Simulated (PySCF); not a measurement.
**Basis set benchmark on one molecule**

Molecule: SMILES CCPCC, C$_{4}$H$_{11}$P.

Mapped SMILES: `[CH3:1][CH2:2][PH:3][CH2:4][CH3:5]`; H(Xn) means a hydrogen on atom n.

Geometry PBE0-D3(BJ)/def2-SVP throughout; GIAO in PySCF 2.14, gas phase, one conformer, non-relativistic; equivalent atoms averaged; functional PBE0.

Reference values (measured; E. Pretsch, P. Bühlmann, M. Badertscher, Structure Determination of Organic Compounds, 4th ed., Springer 2009): δ(P3) = -55.0 ppm vs 85 % H3PO4. Computed shifts are taken against H3PO4, calculated as an isolated molecule at each level.

**Question.** How do the basis sets pcSseg-0, cc-pVDZ, aug-cc-pVDZ, IGLO-III, cc-pVTZ perform against the reference? Times are CPU seconds on 1 thread of an Arm Neoverse V1, shared host.

**Answer.** 
```csv
basis set,functions,P3,abs. error P,core-s
pcSseg-0,71,-146.9,91.9,5.7
cc-pVDZ,129,-65.9,10.9,12
aug-cc-pVDZ,218,-78.0,23.0,26
IGLO-III,294,-74.6,19.6,39
cc-pVTZ,308,-83.1,28.1,43
```

For $^{31}$P the closest is cc-pVDZ (10.9 ppm) and the furthest pcSseg-0 (91.9 ppm). Where a smaller basis beats a larger one, errors probably cancel. One molecule is a small sample, and vibrational and solvent effects are absent from the calculation.

A small basis that lands close on one nucleus may do so by chance; judge by the trend and by all nuclei.
